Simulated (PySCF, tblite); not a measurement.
# C4H9PS: changes of charge, electronic excitations, EPR parameters, part 2 of 2

tblite 0.8.0 and PySCF 2.14.0. Atoms count from 0. The steps go on from the part before.

## 11. Single point (C₄H₉PS+ (doublet), CC[C@@H]1C[P@@H]1=[S+]): wB97X-D3(BJ)/ma-def2-SVP in N,N-dimethylformamide

Geometry: GFN2-xTB.

The job: settings as JSON, then the geometry in Å.

```
{"job": {"kind": "sp", "xc": "wB97X", "basis": "ma-def2-SVP", "d3": "d3bj", "grid": 2, "solvent": "N,N-dimethylformamide"}, "charge": 1, "multiplicity": 2}
C      1.670056     0.828975    -0.593559
C      0.559808    -0.151124    -0.945645
C     -0.103227    -0.742465     0.259588
C     -1.567385    -1.069576     0.263057
P     -1.187895     0.425962     1.274229
S     -1.470964     2.249100     0.636704
H      2.401671     0.381935     0.075048
H      1.246682     1.710588    -0.104218
H      2.181481     1.159449    -1.492664
H      0.996942    -0.983738    -1.510939
H     -0.173441     0.328087    -1.598924
H      0.540665    -1.353274     0.888725
H     -1.899808    -1.950900     0.800843
H     -2.120022    -0.874910    -0.651243
H     -1.092219     0.073851     2.611349
```

The program printed:

```text
final grid: 116856 points
cycle   1  E = -896.9408329589  dE = -1.845e-03  |g| = 1.971e-02  |ddm| = 2.696e-01
cycle   2  E = -896.9410666054  dE = -2.336e-04  |g| = 1.239e-02  |ddm| = 8.834e-02
cycle   3  E = -896.9411737530  dE = -1.071e-04  |g| = 3.319e-03  |ddm| = 2.860e-02
cycle   4  E = -896.9411948298  dE = -2.108e-05  |g| = 1.401e-03  |ddm| = 1.944e-02
cycle   5  E = -896.9411995832  dE = -4.753e-06  |g| = 8.307e-04  |ddm| = 5.205e-03
cycle   6  E = -896.9412034746  dE = -3.891e-06  |g| = 4.587e-04  |ddm| = 5.697e-03
cycle   7  E = -896.9412053646  dE = -1.890e-06  |g| = 1.662e-04  |ddm| = 6.029e-03
cycle   8  E = -896.9412055628  dE = -1.982e-07  |g| = 1.110e-04  |ddm| = 1.599e-03
cycle   9  E = -896.9412056364  dE = -7.361e-08  |g| = 8.338e-05  |ddm| = 6.769e-04
cycle  10  E = -896.9412057123  dE = -7.591e-08  |g| = 6.690e-05  |ddm| = 7.394e-04
cycle  11  E = -896.9412058034  dE = -9.111e-08  |g| = 4.168e-05  |ddm| = 1.240e-03
cycle  12  E = -896.9412058390  dE = -3.560e-08  |g| = 2.579e-05  |ddm| = 8.839e-04
cycle  13  E = -896.9412058494  dE = -1.038e-08  |g| = 1.134e-05  |ddm| = 5.689e-04
cycle  14  E = -896.9412058508  dE = -1.352e-09  |g| = 6.084e-06  |ddm| = 2.197e-04
converged SCF energy = -896.9412058508
```

Run time: 1.8 min. Hardware: 1 thread of Intel Xeon at 2.50GHz, shared host; peak memory 0.74 GiB.

## 12. Single point (C4H9PS− (doublet)): wB97X-D3(BJ)/ma-def2-SVP

Geometry: GFN2-xTB, that of another charge or spin state.

The job: settings as JSON, then the geometry in Å.

```
{"job": {"kind": "sp", "xc": "wB97X", "basis": "ma-def2-SVP", "d3": "d3bj", "grid": 2}, "charge": -1, "multiplicity": 2}
C      1.786509     0.744101    -0.617197
C      0.545664    -0.083877    -0.927272
C     -0.075868    -0.616179     0.339668
C     -1.544997    -1.087298     0.302279
P     -1.264610     0.470519     1.204171
S     -1.885882     2.212405     0.635781
H      2.531864     0.145492    -0.097569
H      1.515324     1.587239     0.016325
H      2.227894     1.127407    -1.533077
H      0.802498    -0.916868    -1.587806
H     -0.185844     0.545025    -1.443269
H      0.591246    -1.221749     0.944221
H     -1.787751    -1.999189     0.830505
H     -2.042207    -0.998061    -0.656686
H     -1.222667     0.107012     2.546101
```

The program printed:

```text
final grid: 116856 points
cycle   1  E = -897.1133019906  dE = -4.275e-03  |g| = 5.045e-02  |ddm| = 1.397e+01
cycle   2  E = -897.1140550413  dE = -7.531e-04  |g| = 4.423e-02  |ddm| = 1.109e+01
cycle   3  E = -897.1152881322  dE = -1.233e-03  |g| = 5.057e-03  |ddm| = 2.901e+00
cycle   4  E = -897.1153964633  dE = -1.083e-04  |g| = 3.305e-03  |ddm| = 3.215e+00
cycle   5  E = -897.1155218336  dE = -1.254e-04  |g| = 2.437e-03  |ddm| = 4.989e+00
cycle   6  E = -897.1155964641  dE = -7.463e-05  |g| = 1.582e-03  |ddm| = 3.923e+00
cycle   7  E = -897.1156583884  dE = -6.192e-05  |g| = 9.153e-04  |ddm| = 4.666e+00
cycle   8  E = -897.1156768857  dE = -1.850e-05  |g| = 4.979e-04  |ddm| = 2.076e+00
cycle   9  E = -897.1156818339  dE = -4.948e-06  |g| = 2.429e-04  |ddm| = 7.988e-01
cycle  10  E = -897.1156825647  dE = -7.308e-07  |g| = 1.283e-04  |ddm| = 2.755e-01
cycle  11  E = -897.1156827175  dE = -1.528e-07  |g| = 6.644e-05  |ddm| = 1.319e-01
cycle  12  E = -897.1156827628  dE = -4.529e-08  |g| = 3.745e-05  |ddm| = 9.782e-02
cycle  13  E = -897.1156827772  dE = -1.436e-08  |g| = 1.960e-05  |ddm| = 7.611e-02
cycle  14  E = -897.1156827813  dE = -4.130e-09  |g| = 1.302e-05  |ddm| = 4.991e-02
converged SCF energy = -897.1156827813
```

Wall time 98 s (1 thread of Intel Xeon at 2.50GHz, shared host); peak memory 0.71 GiB.

## 13. Single point (C4H9PS− (doublet)): wB97X-D3(BJ)/ma-def2-SVP in N,N-dimethylformamide

Geometry: GFN2-xTB, that of another charge or spin state.

Settings changed since step 12:

```diff
@@ -1,2 +1,2 @@
-{"job": {"kind": "sp", "xc": "wB97X", "basis": "ma-def2-SVP", "d3": "d3bj", "grid": 2}, "charge": -1, "multiplicity": 2}
+{"job": {"kind": "sp", "xc": "wB97X", "basis": "ma-def2-SVP", "d3": "d3bj", "grid": 2, "solvent": "N,N-dimethylformamide"}, "charge": -1, "multiplicity": 2}
 C      1.786509     0.744101    -0.617197
```

The program printed:

```text
final grid: 116856 points
cycle   1  E = -897.1761477442  dE = -6.669e-03  |g| = 3.716e-02  |ddm| = 3.044e+01
cycle   2  E = -897.1789044970  dE = -2.757e-03  |g| = 2.917e-02  |ddm| = 1.967e+01
cycle   3  E = -897.1802881175  dE = -1.384e-03  |g| = 1.345e-02  |ddm| = 7.018e+00
cycle   4  E = -897.1823890076  dE = -2.101e-03  |g| = 1.061e-02  |ddm| = 1.618e+01
cycle   5  E = -897.1839076772  dE = -1.519e-03  |g| = 8.587e-03  |ddm| = 1.239e+01
cycle   6  E = -897.1852882977  dE = -1.381e-03  |g| = 4.970e-03  |ddm| = 1.380e+01
cycle   7  E = -897.1856311654  dE = -3.429e-04  |g| = 3.419e-03  |ddm| = 3.258e+00
cycle   8  E = -897.1858586251  dE = -2.275e-04  |g| = 2.215e-03  |ddm| = 3.465e+00
cycle   9  E = -897.1859442103  dE = -8.559e-05  |g| = 1.561e-03  |ddm| = 1.535e+00
cycle  10  E = -897.1859879153  dE = -4.371e-05  |g| = 1.088e-03  |ddm| = 1.257e+00
cycle  11  E = -897.1860167155  dE = -2.880e-05  |g| = 5.838e-04  |ddm| = 1.559e+00
cycle  12  E = -897.1860229252  dE = -6.210e-06  |g| = 4.421e-04  |ddm| = 4.324e-01
cycle  13  E = -897.1860258165  dE = -2.891e-06  |g| = 3.342e-04  |ddm| = 3.444e-01
cycle  14  E = -897.1860281759  dE = -2.359e-06  |g| = 2.428e-04  |ddm| = 2.739e-01
cycle  15  E = -897.1860293879  dE = -1.212e-06  |g| = 1.889e-04  |ddm| = 1.600e-01
cycle  16  E = -897.1860301762  dE = -7.884e-07  |g| = 1.294e-04  |ddm| = 1.551e-01
cycle  17  E = -897.1860306205  dE = -4.442e-07  |g| = 6.674e-05  |ddm| = 1.287e-01
cycle  18  E = -897.1860307195  dE = -9.901e-08  |g| = 3.368e-05  |ddm| = 7.448e-02
cycle  19  E = -897.1860307308  dE = -1.137e-08  |g| = 2.329e-05  |ddm| = 1.723e-02
cycle  20  E = -897.1860307357  dE = -4.884e-09  |g| = 1.385e-05  |ddm| = 1.567e-02
converged SCF energy = -897.1860307357
```

Wall time 2 min (1 thread of Intel Xeon at 2.50GHz, shared host); peak memory 0.76 GiB.

## 14. Changes of charge: wB97X-D3(BJ)/ma-def2-SVP

This step combines the energies above: geometries from GFN2-xTB, zero-point and thermal terms from GFN2-xTB.

Settings changed since step 13:

```diff
@@ -1,2 +1,2 @@
-{"job": {"kind": "sp", "xc": "wB97X", "basis": "ma-def2-SVP", "d3": "d3bj", "grid": 2, "solvent": "N,N-dimethylformamide"}, "charge": -1, "multiplicity": 2}
+{"job": {"kind": "rx", "dirs": [1, -1], "level": {"xc": "wB97X", "basis": "ma-def2-SVP", "d3": "d3bj", "solvents": ["N,N-dimethylformamide"]}}, "charge": 0, "multiplicity": 1}
 C      1.786509     0.744101    -0.617197
```

Output (the driver's rows laid out field by field):

```text
ionisation and electron attachment, wB97X-D3(BJ)/ma-def2-SVP // GFN2-xTB

row 1
  change                  oxidation
  charge                  1
  multiplicity            2
  vertical_ev             8.5436
  vertical_s2             0.763
  formula                 C4H9PS
  smiles                  CC[C@@H]1C[P@@H]1=[S+]
  kept                    yes
  pieces                  1
  point_group             C1
  adiabatic_electronic_ev 8.3232
  adiabatic_ev            8.269
  free_energy_ev          8.2491
  s2                      0.765
  bonds_moved             2 4 1.828 1.89; 2 3 1.543 1.5; 3 4 1.822 1.845; 4 5 1.935 1.952
  spin_on                 5 S 0.802; 2 C 0.157; 3 C 0.083
  charge_moved            5 S 0.58; 2 C 0.135; 4 P -0.118; 3 C 0.107
  vertical_back_ev        8.172
  relaxation_parent_ev    0.1512
  relaxation_ion_ev       0.2204
  reorganisation_ev       0.3716
  solution                solvent N,N-dimethylformamide, absolute_potential_v 6.1825, solvation_parent_kj -33.28, solvation_ion_kj -232.68

row 2
  change                  reduction
  charge                  -1
  multiplicity            2
  vertical_ev             -1.1639
  vertical_s2             0.75
  unbound                 yes
```

It took 15 min on 1 thread of Intel Xeon at 2.50GHz, shared host; peak memory 0.76 GiB.

Energy taken up on oxidation, or given off on reduction (eV; adiabatic with zero-point energy):

```
                    change                 product  vertical  adiabatic  free energy  reorganisation  ⟨S²⟩
oxidation (multiplicity 2)  CC[C@@H]1C[P@@H]1=[S+]      8.54       8.27         8.25            0.37  0.77
reduction (multiplicity 2)                       –     -1.16          –            –               –     –
```

On oxidation to multiplicity 2 charge changes most on S5 (+0.58 e), C2 (+0.14 e), P4 (-0.12 e); the spin sits on S5 (0.80), C2 (0.16), C3 (0.08); the bond C2–P4 goes from 1.828 to 1.890 Å; the absolute potential is 6.18 V in N,N-dimethylformamide.

## 15. Electronic excitations: TDDFT PBE0/def2-SVPD

Settings changed since step 14:

```diff
@@ -1,2 +1,2 @@
-{"job": {"kind": "rx", "dirs": [1, -1], "level": {"xc": "wB97X", "basis": "ma-def2-SVP", "d3": "d3bj", "solvents": ["N,N-dimethylformamide"]}}, "charge": 0, "multiplicity": 1}
+{"job": {"kind": "uv", "xc": "PBE0", "basis": "def2-SVPD", "nstates": 6, "ntriplets": 0}, "charge": 0, "multiplicity": 1}
 C      1.786509     0.744101    -0.617197
```

With the program's defaults for keys left out, this is: TDDFT PBE0/def2-SVPD, vertical, gas phase, core orbitals frozen in the response.

The program printed:

```text
coarse grid: 13176 points
cycle   1  E = -896.4310725224  dE =  7.333e-01  |g| = 4.216e-01  |ddm| = 5.819e+00
cycle   2  E = -896.3881519629  dE =  4.292e-02  |g| = 5.632e-01  |ddm| = 1.756e+00
cycle   3  E = -896.4848766722  dE = -9.672e-02  |g| = 8.591e-02  |ddm| = 1.082e+00
cycle   4  E = -896.4869148619  dE = -2.038e-03  |g| = 3.190e-02  |ddm| = 2.166e-01
cycle   5  E = -896.4871898401  dE = -2.750e-04  |g| = 1.070e-02  |ddm| = 7.780e-02
cycle   6  E = -896.4872248089  dE = -3.497e-05  |g| = 2.066e-03  |ddm| = 2.611e-02
cycle   7  E = -896.4872258270  dE = -1.018e-06  |g| = 5.152e-04  |ddm| = 4.438e-03
final grid: 116856 points
cycle   8  E = -896.5831560474  dE = -2.893e-05  |g| = 9.151e-03  |ddm| = 1.198e-01
cycle   9  E = -896.5831280826  dE =  2.796e-05  |g| = 1.320e-02  |ddm| = 3.691e-02
cycle  10  E = -896.5831790548  dE = -5.097e-05  |g| = 1.532e-03  |ddm| = 2.334e-02
cycle  11  E = -896.5831797363  dE = -6.815e-07  |g| = 1.935e-04  |ddm| = 3.194e-03
cycle  12  E = -896.5831797455  dE = -9.222e-09  |g| = 8.615e-05  |ddm| = 5.918e-04
cycle  13  E = -896.5831797476  dE = -2.145e-09  |g| = 2.539e-05  |ddm| = 2.067e-04
cycle  14  E = -896.5831797478  dE = -2.026e-10  |g| = 3.572e-06  |ddm| = 5.817e-05
converged SCF energy = -896.5831797478

Static polarisability (au): isotropic 93.821, principal 78.909 90.940 111.614

Singlet excitations
state   eV       nm        f      main configurations
  1   4.9337    251.3   0.01383   H->L 0.92
  2   5.3795    230.5   0.01602   H-1->L 0.79, H->L+1 0.14
  3   5.5294    224.2   0.00593   H->L+2 0.84, H-1->L+1 0.09
  4   5.6235    220.5   0.06358   H->L+1 0.60, H-1->L 0.14, H-1->L+1 0.10
  5   5.6935    217.8   0.01696   H-1->L+1 0.77, H->L+2 0.10
  6   6.2448    198.5   0.11668   H-1->L+2 0.80
```

It took 82 s on 1 thread of Intel Xeon at 2.50GHz, shared host; peak memory 0.76 GiB.

Frontier orbitals and where they lie:

```
orbital     eV                       atoms
 HOMO−3  -9.39   P4 26 %, C3 20 %, S5 15 %
 HOMO−2  -9.10   C2 21 %, P4 17 %, S5 14 %
 HOMO−1  -6.89            S5 71 %, P4 16 %
   HOMO  -6.43    S5 63 %, P4 15 %, C3 8 %
   LUMO  -0.05  S5 36 %, P4 24 %, H14 16 %
 LUMO+1   0.19   P4 30 %, S5 20 %, C3 16 %
 LUMO+2   0.30  P4 14 %, S5 14 %, H11 13 %
```

With each of the 6 states as a Gaussian band of 0.4 eV half-width at 1/e, the curve within the window shown has maxima at 200 nm (ε 5,200) L/(mol cm). Beyond the last state computed it falls off for lack of states. The curve at chosen wavelengths:

nm, ε (L/mol/cm) and a bar:
```
      189       2713 ################
      193       4073 ########################
      197       4955 #############################
      201       5150 ##############################
      204       4985 #############################
      208       4683 ###########################
      212       4522 ##########################
      216       4478 ##########################
      220       4368 #########################
      224       4051 ########################
      227       3671 #####################
      231       3054 ##################
      235       2425 ##############
      239       1879 ###########
      243       1456 ########
      247       1145 ######
      250        968 #####
      254        780 ####
      258        626 ###
      262        493 ###
      266        377 ##
      270        278 #
      273        216 #
      277        150 #
      281        100 
      285         64
```

Further results of this job:

```
           property  computed
  dipole moment (D)      4.20
polarisability (Å³)     13.90
 HOMO–LUMO gap (eV)      6.37
      −ε(HOMO) (eV)      6.43
```

## 16. EPR parameters (C4H9PS+ (doublet), CC[C@@H]1C[P@@H]1=[S+]): UKS B3LYP, pcH-1 on C H P S

The job: settings as JSON, then the geometry in Å.

```
{"job": {"kind": "epr", "basis": "pcH-1"}, "charge": 1, "multiplicity": 2}
C      1.670056     0.828975    -0.593559
C      0.559808    -0.151124    -0.945645
C     -0.103227    -0.742465     0.259588
C     -1.567385    -1.069576     0.263057
P     -1.187895     0.425962     1.274229
S     -1.470964     2.249100     0.636704
H      2.401671     0.381935     0.075048
H      1.246682     1.710588    -0.104218
H      2.181481     1.159449    -1.492664
H      0.996942    -0.983738    -1.510939
H     -0.173441     0.328087    -1.598924
H      0.540665    -1.353274     0.888725
H     -1.899808    -1.950900     0.800843
H     -2.120022    -0.874910    -0.651243
H     -1.092219     0.073851     2.611349
```

Method: UKS B3LYP, pcH-1 on C H P S, non-relativistic, mean-field spin-orbit, GIAO.

The program printed:

```text
UKS, coarse grid
  cycle   1  E = -897.02229655  |g| = 3.78e-01
  cycle   2  E = -896.90393308  |g| = 5.86e-01
  cycle   3  E = -897.09168649  |g| = 1.04e-01
  cycle   4  E = -897.09553989  |g| = 6.43e-02
  cycle   5  E = -897.09811935  |g| = 1.38e-02
  cycle   6  E = -897.09826468  |g| = 8.00e-03
  cycle   7  E = -897.09830814  |g| = 2.92e-03
  cycle   8  E = -897.09831789  |g| = 6.97e-04
UKS, final grid
  cycle   1  E = -897.09839470  |g| = 1.05e-03
  cycle   2  E = -897.09839301  |g| = 2.01e-03
  cycle   3  E = -897.09839536  |g| = 1.84e-04
  cycle   4  E = -897.09839538  |g| = 5.40e-05
  cycle   5  E = -897.09839538  |g| = 2.40e-05
E = -897.09839538 Eh   <S^2> = 0.7573 (exact 0.7500)
g shifts (ppm)      1          2          3
  rmc          -216       -216       -216
  gc             -4         46         31
  oz_so         352      20310      87245
  total         134      20142      87061
hyperfine (MHz)  atom isotope    a_iso     a_fc   dipolar eigenvalues
    0   13C       0.18       0.18     -2.19     -1.17      3.36
    1   13C      -4.83      -4.83     -2.24     -1.85      4.09
    2   13C       9.60       9.60    -15.35    -15.05     30.40
    3   13C      11.83      11.83     -8.70     -8.54     17.23
    4   31P     -90.54     -90.54    -20.53    -12.71     33.25
    5   33S      10.77      10.77    -70.79    -68.31    139.10
    6    1H       1.55       1.55     -1.19     -0.95      2.13
    7    1H      15.57      15.57     -4.66     -1.64      6.30
    8    1H      -1.00      -1.00     -1.60     -0.60      2.20
    9    1H      59.24      59.24     -2.57     -1.20      3.77
   10    1H       2.71       2.71     -2.58     -0.12      2.70
   11    1H      18.21      18.21     -7.49     -1.40      8.89
   12    1H      22.21      22.21     -4.49     -1.31      5.80
   13    1H       7.42       7.42     -4.80      0.90      3.90
   14    1H     -11.41     -11.41     -2.32     -1.76      4.08
```

Wall time 3 min (1 thread of Intel Xeon at 2.50GHz, shared host); peak memory 0.81 GiB.

Warnings kept with the result: orbitally degenerate or nearly so: second-order g, spin-orbit hyperfine and D do not apply.

Principal g values 2.00245, 2.02246, 2.08938; g(iso) = 2.03810, against 2.00232 for a free electron. They are not to be trusted: the run shows a large g shift, which the driver flags as unsure.

Hyperfine couplings; where a row names several nuclei, a(iso) is their mean (it holds for fast rotation or exchange) and the dipolar term the largest among them:

```
    nuclei  isotope  a(iso) (MHz)  a(iso) (G, at g = 2.0023)  largest dipolar term (MHz)
        P4      31P         -90.5                      -32.3                        33.2
        H9       1H          59.2                       21.1                         3.8
       H12       1H          22.2                        7.9                         5.8
       H11       1H          18.2                        6.5                         8.9
        C3      13C          11.8                        4.2                        17.2
       H14       1H         -11.4                       -4.1                         4.1
        S5      33S          10.8                        3.8                       139.1
        C2      13C           9.6                        3.4                        30.4
       H13       1H           7.4                        2.6                        -4.8
H6, H7, H8       1H           5.4                        1.9                         6.3
        C1      13C          -4.8                       -1.7                         4.1
       H10       1H           2.7                        1.0                         2.7
        C0      13C           0.2                        0.1                         3.4
```

Mulliken spin populations:

C0 0.02; C1 0.00; C2 0.16; C3 0.09; P4 -0.02; S5 0.73; H6 0.00; H7 0.00; H8 0.00; H9 0.02; H10 0.00; H11 0.01; H12 0.01; H13 0.00; H14 -0.01

## 17. Spectra of the species

The job: settings as JSON, then the geometry in Å.

```
{"job": {"kind": "rx", "dirs": [1, -1], "level": {"xc": "wB97X", "basis": "ma-def2-SVP", "d3": "d3bj", "solvents": ["N,N-dimethylformamide"]}, "spectra": true}, "charge": 0, "multiplicity": 1}
C      1.786509     0.744101    -0.617197
C      0.545664    -0.083877    -0.927272
C     -0.075868    -0.616179     0.339668
C     -1.544997    -1.087298     0.302279
P     -1.264610     0.470519     1.204171
S     -1.885882     2.212405     0.635781
H      2.531864     0.145492    -0.097569
H      1.515324     1.587239     0.016325
H      2.227894     1.127407    -1.533077
H      0.802498    -0.916868    -1.587806
H     -0.185844     0.545025    -1.443269
H      0.591246    -1.221749     0.944221
H     -1.787751    -1.999189     0.830505
H     -2.042207    -0.998061    -0.656686
H     -1.222667     0.107012     2.546101
```

The program printed:

```text
uv CC[C@@H]1C[P@@H]1=S +0: TDDFT PBE0/def2-SVPD, vertical, gas phase, core orbitals frozen in the response
epr CC[C@@H]1C[P@@H]1=[S+] +1: UKS B3LYP, pcH-1 on C H P S, non-relativistic, mean-field spin-orbit, GIAO
```

It took 4.4 min on 1 thread of Intel Xeon at 2.50GHz, shared host; peak memory 0.81 GiB.

This step only lists the spectra that were run on the species above.

## 18. Outcome

What follows sums up all 2 parts.

| quantity | value |
| --- | --- |
| strongest single infrared mode (GFN2-xTB) | 2255 cm⁻¹, 165 km/mol |
| zero-point energy (GFN2-xTB) | 74.9 kcal/mol |
| ionisation energy (wB97X-D3(BJ)/ma-def2-SVP) | vertical 8.54 eV, adiabatic 8.27 eV |
| electron affinity (wB97X-D3(BJ)/ma-def2-SVP) | vertical -1.16 eV (unbound: the value hangs on the basis) |
| lowest singlet (PBE0/def2-SVPD) | 4.93 eV (251 nm), f = 0.014 |
| brightest single state of those computed | state 6, 6.24 eV, f = 0.117 |

In words: No mode is imaginary among the 39: a minimum at this level. The strongest single mode, at 2255 cm⁻¹, moves mainly H14. Unscaled tight-binding wavenumbers are off by several per cent, some by more. Its intensities can rank the bands wrongly. At wB97X-D3(BJ)/ma-def2-SVP, relaxation with the zero-point term after oxidation moves the energy taken up from 8.54 eV (vertical) to 8.27 eV (adiabatic, with zero-point energy). The lowest singlet, at 4.93 eV, is HOMO→LUMO 0.92 and is weak; of the 6 states computed, the strongest absorption comes from state 6 at 6.24 eV (the last computed, so partners may be missing).
